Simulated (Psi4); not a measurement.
**UB3LYP/6-31G(d) (density fitting with cc-pvtz-jkfit, spherical functions, sweep point 4) run of C2H6B (SMILES [CH2]BC)**

What is the vertical ionisation energy of C2H6B at UB3LYP/6-31G* (density fitting with cc-pvtz-jkfit, spherical functions, sweep point 4)? 

The results are computed with Psi4 1.11.

2 further runs of the same task are left out: 2 set aside as unsound or not needed.

## (1) The system as given

The species is C2H6B (9 atoms), meant as a doublet with charge 0. SMILES: `[CH2]BC`. The coordinates come from a PBE0-D4/def2-TZVP relaxation. This is one conformer, not always the lowest.

Bond lengths: C1–B2 1.531 Å, B2–C3 1.561 Å, C1–H4 1.088 Å, C1–H5 1.087 Å, B2–H6 1.202 Å, C3–H7 1.092 Å, C3–H8 1.097 Å, C3–H9 1.097 Å. Some angles: C1–B2–C3 122.9°, C1–B2–H6 118.3°, C3–B2–H6 118.8°, B2–C1–H4 122.7°, B2–C1–H5 123.3°, B2–C3–H7 115.2°, B2–C3–H8 109.8°, B2–C3–H9 110.0°, H4–C1–H5 113.9°, H7–C3–H8 108.4°.

## (2) A single-point energy at UB3LYP/6-31G(d) (density fitting with cc-pvtz-jkfit, spherical functions, sweep point 4)

input.inp

```
memory 1600 MB

molecule molecule1 {
  0 2
  C     -0.840100     0.743300    -1.023500
  B      0.191800     0.540800     0.089100
  C      0.525000    -0.860100     0.691800
  H     -1.406600    -0.078400    -1.457800
  H     -1.074500     1.714900    -1.450600
  H      0.769100     1.506600     0.513000
  H     -0.036500    -1.695300     0.267500
  H      1.596100    -1.069200     0.576400
  H      0.364200    -0.849200     1.777100
  units angstrom
  symmetry c1
}

set {
  basis                6-31G*
  reference            uks
  puream               true
  scf_type             df
  dft_radial_points    99
  dft_spherical_points 590
  df_basis_scf         cc-pvtz-jkfit
  maxiter              100
}

energy('b3lyp')
```

On the command line:

```bash
psi4 -i input.inp -o input.out -n 1
```

input.out (excerpt; [...] marks lines left out):

```text
[...]
  Running in c1 symmetry.
[...]
  Nuclear repulsion =   60.660846416013079
[...]
  Multiplicity = 2
[...]
  Nalpha       = 12
  Nbeta        = 11
[...]
    Number of basis functions: 54
[...]
   @DF-UKS iter   1:  -104.35682417638685   -5.02101e-01   1.25989e-02 DIIS/ADIIS
[...]
   @DF-UKS iter   9:  -104.61794526019048   -1.21056e-08   4.21398e-07 DIIS
[...]
   @S^2 Observed:                7.523104065E-01
[...]
    Orbital Energies [Eh]
    ---------------------
    Alpha Occupied:
       1A    -10.191689     2A    -10.141776     3A     -6.727595
       4A     -0.706035     5A     -0.672336     6A     -0.465170
       7A     -0.433217     8A     -0.395609     9A     -0.390190
      10A     -0.328976    11A     -0.305934    12A     -0.257481
    Alpha Virtual:
      13A      0.018078    14A      0.116496    15A      0.137205
      16A      0.149274    17A      0.175491    18A      0.178877
      19A      0.223032    20A      0.293198    21A      0.307872
      22A      0.459856    23A      0.466778    24A      0.484553
      25A      0.499398    26A      0.586108    27A      0.591804
[...]
  @DF-UKS Final Energy:  -104.61794526019048
   => Energetics <=
    Nuclear Repulsion Energy =             60.6608464160130794
    One-Electron Energy =                -258.8719227752458778
    Two-Electron Energy =                 107.4714245744972771
    DFT Exchange-Correlation Energy =     -13.8782934754549458
    Empirical Dispersion Energy =           0.0000000000000000
    VV10 Nonlocal Energy =                  0.0000000000000000
    Total Energy =                       -104.6179452601904813
[...]
 Multipole Moments:
 ------------------------------------------------------------------------------------
     Multipole            Electronic (a.u.)      Nuclear  (a.u.)        Total (a.u.)
 ------------------------------------------------------------------------------------
 L = 1.  Multiply by 2.5417464519 to convert [e a0] to [Debye]
 Dipole X            :         -0.4012984            0.1813188           -0.2199796
 Dipole Y            :          1.3081663           -1.4208773           -0.1127110
 Dipole Z            :         -0.6519689            0.4419178           -0.2100511
 Magnitude           :                                                    0.3243706
[...]
```

Wall time 33 s (1 thread of Intel Xeon at 2.50GHz (Skylake/Cascade Lake), shared host); peak memory 0.97 GiB.

## (3) The singlet cation at the same level

input.in

```
memory 1600 MB

molecule system {
  1 1
  C     -0.840100     0.743300    -1.023500
  B      0.191800     0.540800     0.089100
  C      0.525000    -0.860100     0.691800
  H     -1.406600    -0.078400    -1.457800
  H     -1.074500     1.714900    -1.450600
  H      0.769100     1.506600     0.513000
  H     -0.036500    -1.695300     0.267500
  H      1.596100    -1.069200     0.576400
  H      0.364200    -0.849200     1.777100
  symmetry c1
}

set {
  basis                6-31G*
  puream               true
  scf_type             df
  dft_radial_points    99
  dft_spherical_points 590
  df_basis_scf         cc-pvtz-jkfit
}

energy('b3lyp')
print_variables()
```

On the command line:

```bash
psi4 input.in input.out -n 1
```

input.out (excerpt; [...] marks lines left out):

```text
[...]
  Running in c1 symmetry.
[...]
  Nuclear repulsion =   60.660846416013079
[...]
  Multiplicity = 1
[...]
  Nalpha       = 11
  Nbeta        = 11
[...]
    Number of basis functions: 54
[...]
   @DF-RKS iter   1:  -104.08114653848200   -2.26423e-01   1.04763e-02 DIIS/ADIIS
[...]
   @DF-RKS iter  10:  -104.25278486399661   -2.75803e-08   4.60744e-07 DIIS
[...]
    Orbital Energies [Eh]
    ---------------------
    Doubly Occupied:
       1A    -10.571384     2A    -10.354059     3A     -6.989305
       4A     -1.004270     5A     -0.897853     6A     -0.748288
       7A     -0.738314     8A     -0.623557     9A     -0.595194
      10A     -0.569981    11A     -0.535292
[...]
  @DF-RKS Final Energy:  -104.25278486399661
   => Energetics <=
    Nuclear Repulsion Energy =             60.6608464160130794
    One-Electron Energy =                -252.7658654263656786
    Two-Electron Energy =                 101.4689561946564851
    DFT Exchange-Correlation Energy =     -13.6167220483004865
    Empirical Dispersion Energy =           0.0000000000000000
    VV10 Nonlocal Energy =                  0.0000000000000000
    Total Energy =                       -104.2527848639966095
[...]
 Multipole Moments:
 ------------------------------------------------------------------------------------
     Multipole            Electronic (a.u.)      Nuclear  (a.u.)        Total (a.u.)
 ------------------------------------------------------------------------------------
 L = 1.  Multiply by 2.5417464519 to convert [e a0] to [Debye]
 Dipole X            :         -1.1258145            0.1813188           -0.9444957
 Dipole Y            :          1.9589914           -1.4208773            0.5381141
 Dipole Z            :         -1.5273457            0.4419178           -1.0854279
 Magnitude           :                                                    1.5361617
[...]
```

Wall time 22 s (1 thread of Intel Xeon at 2.50GHz (Skylake/Cascade Lake), shared host); peak memory 0.97 GiB.

## (4) Outcome

At UB3LYP/6-31G* (density fitting with cc-pvtz-jkfit, spherical functions, sweep point 4):

| quantity | value |
| --- | --- |
| doublet C2H6B: total energy | -104.61795 Eh |
| doublet C2H6B: dipole moment | 0.82 D |
| doublet C2H6B: HOMO energy (highest over α and β) | -7.01 eV |
| doublet C2H6B: LUMO energy (lowest over α and β) | -3.25 eV |
| doublet C2H6B: ⟨S²⟩ | 0.752 |
| singlet cation: total energy | -104.25278 Eh |
| singlet cation: HOMO energy | -14.57 eV |
| singlet cation: LUMO energy | -12.71 eV |
| singlet cation: HOMO–LUMO gap | 1.85 eV |
| vertical ionisation energy (to the singlet cation) | 9.937 eV |

What this shows: Removing an electron at fixed nuclei costs 9.94 eV (959 kJ/mol). Only the singlet of the ionised species was computed; a triplet could lie lower.
